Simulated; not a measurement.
**2H MoSe2**

These are r²SCAN+rVV10 (plane waves, PAW) values and carry that method's errors.

Cell: relaxed at this level.

```yaml
interlayer_binding_energy: 22.9 meV/Å²
layer_repeat_distance: 6.546 Å
gap_between_the_layers: 3.232 Å
```

Computed values are for the static lattice.

Cost on a shared machine: around 3 core-minutes (rough).
